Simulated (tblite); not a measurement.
**C3H4OS (SMILES S=CC1CO1) at 3 levels**

Aim: a comparison of 3 runs (GFN2-xTB, GFN1-xTB, IPEA1-xTB) of C3H4OS. The job is set up through a Python script.

The results are computed with tblite 0.8.0.

19 further runs of the same task are left out: 19 set aside as unsound or not needed.

## 1. Starting point

C3H4OS: 9 atoms, total charge 0, spin state singlet. SMILES: `S=CC1CO1`. One bond was lengthened or shortened from a relaxed shape.

Bond lengths: S1–C2 1.614 Å, C2–C3 1.681 Å, C3–C4 1.482 Å, C3–O5 1.399 Å, C4–O5 1.386 Å, C2–H6 1.086 Å, C3–H7 1.087 Å, C4–H8 1.084 Å, C4–H9 1.085 Å. Some angles: S1–C2–C3 123.2°, C2–C3–C4 119.5°, C2–C3–O5 117.8°, C4–C3–O5 57.4°, C3–C4–O5 58.3°, C3–O5–C4 64.3°, S1–C2–H6 120.7°, C3–C2–H6 116.1°, C2–C3–H7 115.7°, C4–C3–H7 117.7°.

## 2. Energy and forces at GFN2-xTB (run 1)

File start.xyz:

```xyz
9
start geometry
S     -0.733989     2.586835    -1.082265
C     -0.871579     1.239285    -0.204515
C      0.032190    -0.146930    -0.498960
C      0.645810    -0.873080     0.637820
O     -0.467340    -1.365080    -0.024600
H     -1.567919     1.187565     0.627685
H      0.545620    -0.180690    -1.456700
H      1.580980    -1.394500     0.469710
H      0.482580    -0.511000     1.647050
```

File job.py:

```python
"""GFN2-xTB energy and gradient"""
import json
import numpy as np
from tblite.interface import Calculator
from tblite.interface import symbols_to_numbers

symbols = list(map(str, np.loadtxt("start.xyz", skiprows=2, usecols=0, dtype=str, ndmin=1)))
numbers = np.array(symbols_to_numbers(symbols))
positions = np.loadtxt("start.xyz", skiprows=2, usecols=(1, 2, 3), ndmin=2) / 0.52917721

calculator = Calculator("GFN2-xTB", numbers, positions, charge=0, uhf=0)
calculator.set("accuracy", 0.1)
calculator.add("spin-polarization", 1.0)
wfn = calculator.singlepoint()

print(f"Total energy: {wfn.get('energy'):.8f} Eh")
eps = np.atleast_2d(wfn.get("orbital-energies")) * 27.211386
occ = np.atleast_2d(wfn.get("orbital-occupations"))
filled = occ.sum(axis=0) if eps.shape[0] == 1 else occ[0]
homo = np.nonzero(filled > 0.5)[0].max()
print(f"HOMO {eps[0, homo]:.4f} eV")
if homo + 1 < eps.shape[1]:
    print(f"LUMO {eps[0, homo + 1]:.4f} eV, gap {eps[0, homo + 1] - eps[0, homo]:.4f} eV")
mu = wfn.get("dipole") * 2.541746
print(f"Dipole moment: {np.linalg.norm(mu):.4f} D, components " + " ".join(f"{c:.4f}" for c in mu))
q = wfn.get("charges")
g = wfn.get("gradient")
print("atom     charge      dE/dx        dE/dy        dE/dz   (Eh/bohr)")
for i, s in enumerate(symbols):
    print(f"{s:<2}{i + 1:<3} {q[i]:9.4f} {g[i, 0]:12.7f} {g[i, 1]:12.7f} {g[i, 2]:12.7f}")
print(f"gradient norm {np.linalg.norm(g):.6f} Eh/bohr")
out = {k: np.asarray(wfn.get(k)).tolist() for k in ("energy", "gradient", "charges", "dipole", "orbital-energies", "orbital-occupations")}
out.update(symbols=symbols, positions=(positions * 0.529177210903).tolist())
json.dump(out, open("results.json", "w"))
```

On the command line:

```console
$ python job.py
```

The program printed:

```text
------------------------------------------------------------
  cycle        total energy    energy error   density error
------------------------------------------------------------
      1     -15.60279164632  -1.5741606E+01   1.5945881E-01
      2     -15.65598241823  -5.3190772E-02   9.5608642E-02
      3     -15.65474683933   1.2355789E-03   6.6993569E-02
      4     -15.68618246688  -3.1435628E-02   1.3584404E-02
      5     -15.68626865260  -8.6185724E-05   1.0294370E-02
      6     -15.68690035963  -6.3170702E-04   2.6453751E-03
      7     -15.68692065095  -2.0291323E-05   1.0909430E-03
      8     -15.68692292937  -2.2784197E-06   3.7787259E-04
      9     -15.68692276943   1.5994249E-07   2.6918974E-04
     10     -15.68692311638  -3.4694933E-07   7.5100812E-05
     11     -15.68692314319  -2.6814638E-08   6.3839988E-06
     12     -15.68692314337  -1.7469581E-10   3.1587240E-06
     13     -15.68692314342  -5.0375704E-11   1.3203366E-06
------------------------------------------------------------

 total:                                   0.019 sec
Total energy: -15.68692314 Eh
HOMO -10.3057 eV
LUMO -8.9557 eV, gap 1.3499 eV
Dipole moment: 2.1692 D, components 1.4259 -0.7390 1.4581
atom     charge      dE/dx        dE/dy        dE/dz   (Eh/bohr)
S 1     -0.1473   -0.0015477    0.0134394   -0.0053586
C 2      0.0324   -0.0348309    0.0456422    0.0154702
C 3      0.0914    0.0309264   -0.0421675   -0.0188593
C 4      0.0730    0.0009351   -0.0096771    0.0023348
O 5     -0.2936    0.0035381   -0.0081352    0.0056237
H 6      0.0773   -0.0040602    0.0048974    0.0025202
H 7      0.0635    0.0052705   -0.0048099   -0.0014346
H 8      0.0524   -0.0002408    0.0005096   -0.0002656
H 9      0.0510    0.0000095    0.0003011   -0.0000309
gradient norm 0.084547 Eh/bohr
```

Wall time 0.31 s (1 thread of Intel Xeon at 2.50GHz (Skylake/Cascade Lake), shared host).

## 3. Energy and forces at GFN1-xTB (run 2)

File calc.py:

```python
# GFN1-xTB energy and gradient
import json
import numpy as np
from tblite.interface import Calculator
from tblite.interface import symbols_to_numbers

geometry = """
S     -0.733989     2.586835    -1.082265
C     -0.871579     1.239285    -0.204515
C      0.032190    -0.146930    -0.498960
C      0.645810    -0.873080     0.637820
O     -0.467340    -1.365080    -0.024600
H     -1.567919     1.187565     0.627685
H      0.545620    -0.180690    -1.456700
H      1.580980    -1.394500     0.469710
H      0.482580    -0.511000     1.647050
"""
lines = [l.split() for l in geometry.strip().splitlines()]
symbols = [l[0] for l in lines]
numbers = np.array(symbols_to_numbers(symbols))
positions = np.array([l[1:4] for l in lines], float) / 0.52917721

calculator = Calculator("GFN1-xTB", numbers, positions, charge=0, uhf=0)
calculator.set("accuracy", 0.1)
wfn = calculator.singlepoint()

print(f"total energy: {wfn.get('energy'):.8f} Eh")
eps = np.atleast_2d(wfn.get("orbital-energies")) * 27.211386
occ = np.atleast_2d(wfn.get("orbital-occupations"))
filled = occ.sum(axis=0) if eps.shape[0] == 1 else occ[0]
homo = np.nonzero(filled > 0.5)[0].max()
print("  MO   occupation   energy/eV")
for i in range(max(0, homo - 4), min(eps.shape[1], homo + 5)):
    print(f"{i + 1:4d} {filled[i]:10.4f} {eps[0, i]:12.4f}")
mu = wfn.get("dipole") * 2.541746
print(f"Dipole moment: {np.linalg.norm(mu):.4f} D, components " + " ".join(f"{c:.4f}" for c in mu))
q = wfn.get("charges")
g = wfn.get("gradient")
print("atom     charge      dE/dx        dE/dy        dE/dz   (Eh/bohr)")
for i, s in enumerate(symbols):
    print(f"{s:<2}{i + 1:<3} {q[i]:9.4f} {g[i, 0]:12.7f} {g[i, 1]:12.7f} {g[i, 2]:12.7f}")
print(f"gradient norm {np.linalg.norm(g):.6f} Eh/bohr")
out = {k: np.asarray(wfn.get(k)).tolist() for k in ("energy", "gradient", "charges", "dipole", "orbital-energies", "orbital-occupations")}
out.update(symbols=symbols, positions=(positions * 0.529177210903).tolist())
json.dump(out, open("results.json", "w"))
```

On the command line:

```console
$ python calc.py
```

The program printed:

```text
------------------------------------------------------------
  cycle        total energy    energy error   density error
------------------------------------------------------------
      1     -16.60465795070  -1.6740229E+01   5.5634393E-01
      2     -16.72154411673  -1.1688617E-01   4.0610634E-01
      3     -16.75743725659  -3.5893140E-02   2.2827080E-01
      4     -16.78879904826  -3.1361792E-02   6.3913895E-02
      5     -16.79114691598  -2.3478677E-03   2.8080322E-03
      6     -16.79115557139  -8.6554088E-06   7.8340581E-04
      7     -16.79115625302  -6.8162836E-07   2.0390388E-04
      8     -16.79115628343  -3.0410106E-08   5.3265538E-05
      9     -16.79115628475  -1.3207071E-09   1.6439826E-05
     10     -16.79115628513  -3.7378456E-10   5.4104313E-06
     11     -16.79115628517  -4.8778759E-11   1.0455664E-06
------------------------------------------------------------

 total:                                   0.008 sec
total energy: -16.79115629 Eh
  MO   occupation   energy/eV
  10     2.0000     -14.0882
  11     2.0000     -13.6558
  12     2.0000     -12.9562
  13     2.0000     -12.6266
  14     2.0000     -11.0018
  15     0.0000      -8.9477
  16     0.0000      -4.3778
  17     0.0000      -3.6528
  18     0.0000      -3.2482
Dipole moment: 2.2088 D, components 1.8022 0.4580 1.1921
atom     charge      dE/dx        dE/dy        dE/dz   (Eh/bohr)
S 1     -0.1360   -0.0031955    0.0086096   -0.0014156
C 2      0.0786   -0.0309290    0.0420806    0.0152277
C 3      0.1705    0.0280037   -0.0417628   -0.0226822
C 4      0.1776    0.0001847   -0.0124318    0.0047175
O 5     -0.4368    0.0061382   -0.0047103    0.0061001
H 6      0.0451   -0.0029022    0.0085112   -0.0008693
H 7      0.0386    0.0041629   -0.0031009    0.0017000
H 8      0.0330   -0.0019787    0.0026374   -0.0003368
H 9      0.0292    0.0005159    0.0001670   -0.0024415
gradient norm 0.080567 Eh/bohr
```

It took 0.33 s on 1 thread of Intel Xeon at 2.50GHz (Skylake/Cascade Lake), shared host.

## 4. Energy and gradient at IPEA1-xTB (run 3)

File xtb_job.py:

```python
# IPEA1-xTB energy and gradient
import json
import numpy as np
from tblite.interface import Calculator

symbols = ["S", "C", "C", "C", "O", "H", "H", "H", "H"]
numbers = np.array([16, 6, 6, 6, 8, 1, 1, 1, 1])
positions = np.array([  # bohr
    [-1.387038, 4.888410, -2.045184],
    [-1.647046, 2.341909, -0.386477],
    [0.060830, -0.277657, -0.942898],
    [1.220404, -1.649882, 1.205305],
    [-0.883145, -2.579627, -0.046487],
    [-2.962937, 2.244173, 1.186153],
    [1.031072, -0.341455, -2.752764],
    [2.987619, -2.635223, 0.887623],
    [0.911944, -0.965650, 3.112473],
])

calc = Calculator("IPEA1-xTB", numbers, positions, charge=0, uhf=0)
calc.set("accuracy", 0.1)
calc.add("spin-polarization", 1.0)
result = calc.singlepoint()

print(f"total energy: {result.get('energy') * 627.5095:.8f} kcal/mol")
eps = np.atleast_2d(result.get("orbital-energies")) * 27.211386
occ = np.atleast_2d(result.get("orbital-occupations"))
filled = occ.sum(axis=0) if eps.shape[0] == 1 else occ[0]
homo = np.nonzero(filled > 0.5)[0].max()
print(f"HOMO {eps[0, homo]:.4f} eV")
if homo + 1 < eps.shape[1]:
    print(f"LUMO {eps[0, homo + 1]:.4f} eV, gap {eps[0, homo + 1] - eps[0, homo]:.4f} eV")
mu = result.get("dipole") * 2.541746
print(f"Dipole moment: {np.linalg.norm(mu):.4f} D, components " + " ".join(f"{c:.4f}" for c in mu))
q = result.get("charges")
g = result.get("gradient")
print("atom     charge      dE/dx        dE/dy        dE/dz   (Eh/bohr)")
for i, s in enumerate(symbols):
    print(f"{s:<2}{i + 1:<3} {q[i]:9.4f} {g[i, 0]:12.7f} {g[i, 1]:12.7f} {g[i, 2]:12.7f}")
print(f"gradient norm {np.linalg.norm(g):.6f} Eh/bohr")
out = {k: np.asarray(result.get(k)).tolist() for k in ("energy", "gradient", "charges", "dipole", "orbital-energies", "orbital-occupations")}
out.update(symbols=symbols, positions=(positions * 0.529177210903).tolist())
json.dump(out, open("results.json", "w"))
```

On the command line:

```console
$ python xtb_job.py
```

The program printed:

```text
------------------------------------------------------------
  cycle        total energy    energy error   density error
------------------------------------------------------------
      1     -17.69920870020  -1.7891394E+01   3.1954439E-01
      2     -17.69956801061  -3.5931041E-04   2.5962491E-01
      3     -17.73865883508  -3.9090824E-02   1.6350141E-01
      4     -17.82103926659  -8.2380432E-02   5.8731577E-02
      5     -17.85595635436  -3.4917088E-02   5.8688554E-03
      6     -17.85623106670  -2.7471234E-04   3.0219103E-03
      7     -17.85630865381  -7.7587110E-05   1.2051078E-03
      8     -17.85631738924  -8.7354354E-06   4.5190876E-04
      9     -17.85631851650  -1.1272528E-06   1.7246511E-04
     10     -17.85631865390  -1.3740216E-07   4.5544636E-06
     11     -17.85631865401  -1.1272405E-10   2.0068416E-06
     12     -17.85631865403  -2.3749891E-11   3.3175977E-07
------------------------------------------------------------

 total:                                   0.028 sec
total energy: -11205.00959043 kcal/mol
HOMO -10.9670 eV
LUMO -8.5918 eV, gap 2.3751 eV
Dipole moment: 2.2803 D, components 1.5500 -0.6243 1.5516
atom     charge      dE/dx        dE/dy        dE/dz   (Eh/bohr)
S 1     -0.1646   -0.0043158    0.0049138    0.0020261
C 2      0.0469   -0.0435420    0.0745744    0.0108168
C 3      0.0635    0.0395615   -0.0714662   -0.0178212
C 4      0.0513   -0.0081031   -0.0140800   -0.0048478
O 5     -0.2581    0.0184015    0.0040098    0.0094583
H 6      0.0765   -0.0061048    0.0070184    0.0037453
H 7      0.0718    0.0065050   -0.0054583   -0.0026349
H 8      0.0578   -0.0010038    0.0002958   -0.0010555
H 9      0.0549   -0.0013985    0.0001923    0.0003128
gradient norm 0.124606 Eh/bohr
```

It took 0.41 s on 1 thread of Intel Xeon at 2.50GHz (Skylake/Cascade Lake), shared host.

## 5. The series

```
run      level  spin polarization  energy (Eh)  dipole moment (D)  HOMO energy (eV)  LUMO energy (eV)  wall time
  1   GFN2-xTB                  1   -15.686923               2.17            -10.31             -8.96     0.31 s
  2   GFN1-xTB                  –   -16.791156               2.21            -11.00             -8.95     0.33 s
  3  IPEA1-xTB                  1   -17.856319               2.28            -10.97             -8.59     0.41 s
```

## 6. Outcome

```
                       quantity         value
            run 3: total energy  -17.85632 Eh
           run 3: dipole moment        2.28 D
             run 3: HOMO energy     -10.97 eV
             run 3: LUMO energy      -8.59 eV
           run 3: HOMO–LUMO gap       2.38 eV
run 3: largest force on an atom    4.475 eV/Å
```

In words: The dipole moment (its size) runs from 2.17 D (GFN2-xTB) to 2.28 D (IPEA1-xTB). The HOMO–LUMO gap runs from 1.35 eV (GFN2-xTB) to 2.38 eV (IPEA1-xTB). Force-field and semi-empirical energies have zeros of their own, so their totals don't compare. All runs together took 1.1 s, the longest 0.41 s.
